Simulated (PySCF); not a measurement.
Molecule: `ClC[C@H]1CCO1`, C4H7ClO.

Geometry:
```csv
atom,x (Å),y (Å),z (Å)
Cl1,2.423,0.917,-1.314
C2,1.507,-0.432,-0.590
C3,0.555,0.094,0.461
C4,-0.657,0.885,-0.046
C5,-1.457,-0.315,0.473
O6,-0.275,-0.955,0.959
H7,0.957,-0.943,-1.392
H8,2.226,-1.136,-0.149
H9,1.134,0.584,1.265
H10,-0.677,1.063,-1.130
H11,-0.840,1.832,0.476
H12,-1.970,-0.918,-0.297
H13,-2.174,-0.101,1.284
```

Spin–spin couplings on one PBE0-D3(BJ)/def2-SVP geometry, PySCF, gas phase, non-relativistic, equivalent pairs averaged (without the spin–dipole term); isotopes 13C, 1H; functional B3LYP.

How do the couplings (Hz) change with the basis set? Times are CPU seconds on 1 thread of an Arm Neoverse N1, shared host. Far from the basis limit: 6-31G*, pcJ-0, def2-TZVP, cc-pVTZ.

Answers


```tsv
basis set	functions	1J(C2,H7)	1J(C2,H8)	1J(C3,H9)	1J(C5,H13)	1J(C5,H12)	1J(C4,H11)	1J(C4,H10)	core-s
6-31G*	102	164.6	163.8	163.5	159.2	157.5	154.6	154.0	14
pcJ-0	103	133.5	134.4	136.0	130.5	128.8	125.1	124.3	14
def2-TZVP	234	148.9	149.4	151.8	147.4	145.9	137.7	136.3	51
cc-pVTZ	282	138.8	140.2	143.7	138.5	137.3	128.7	126.7	68
```

The Fermi-contact term samples the wavefunction at the nucleus, which is why sets with added tight s functions (names with J) are made for couplings.
